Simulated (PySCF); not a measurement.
Dipole moment of organic and small non-metal molecules, at PBE and at PBE0.

Values in D, from PySCF. Where two bases are given, the first is that of PBE. PBE0 is a level with its own limits.

```csv
system,basis,PBE,PBE0,PBE − PBE0
p-xylene singlet,def2-SVP,0.13,0.12,0.01
PVDF trimer singlet,def2-SVP,0.06,0.07,-0.01
C=Cc1ccc(OCOC)cc1 singlet,def2-SVP,1.36,1.35,0.01
THF singlet,def2-TZVP,1.65,1.73,-0.08
N singlet,def2-TZVP,1.75,1.78,-0.04
O=Cc1cccc(-c2ccco2)c1 singlet,def2-SVP,2.83,2.81,0.02
N#CCCC#N singlet,def2-TZVP,5.57,5.70,-0.13
C=Cc1cccc(C(=O)OC)c1 singlet,def2-SVP,1.68,1.75,-0.07
Cc1cccc(-c2cccs2)c1 singlet,def2-SVP,0.19,0.27,-0.08
Cc1ccc(-c2ccco2)s1 singlet,def2-SVP,0.54,0.54,0.00
CCCCl singlet,def2-TZVP,1.94,2.03,-0.09
Oc1ccccc1 singlet,def2-TZVP,1.30,1.33,-0.02
C=C/C=C\C#N singlet,def2-TZVP,4.14,4.29,-0.15
OCO singlet,def2-TZVP,0.33,0.29,0.04
CCc1cccc(C)c1 singlet,def2-SVP,0.36,0.35,0.01
CC(C)(C)CCC=O singlet,def2-SVP,2.36,2.53,-0.18
C#Cc1ccc(C)s1 singlet,def2-TZVP,1.54,1.55,0.00
CC(C)(C)CCl singlet,def2-SVP,1.71,1.84,-0.14
O=Cc1ccccc1 singlet,def2-TZVP,3.34,3.43,-0.08
Fc1ccsc1-c1c(F)cccc1F singlet,def2-SVP,0.94,1.12,-0.18
COCCC(=O)O singlet,def2-TZVP,2.07,2.16,-0.09
CCCCBr singlet,def2-TZVP,2.30,2.38,-0.08
CC/C=C\F singlet,def2-TZVP,1.25,1.37,-0.12
C#Cc1cccc(O)c1 singlet,def2-TZVP,0.85,0.80,0.05
```

The mean difference from PBE0 is -0.06 D (median -0.07) and the mean absolute one 0.07 D (median 0.07); PBE lies above in 6 and below in 18 of 24 cases. It is closest for C#Cc1ccc(C)s1 singlet (0.00), Cc1ccc(-c2ccco2)s1 singlet (0.00), PVDF trimer singlet (-0.01) and furthest off for Fc1ccsc1-c1c(F)cccc1F singlet (-0.18), CC(C)(C)CCC=O singlet (-0.18), C=C/C=C\C#N singlet (-0.15).
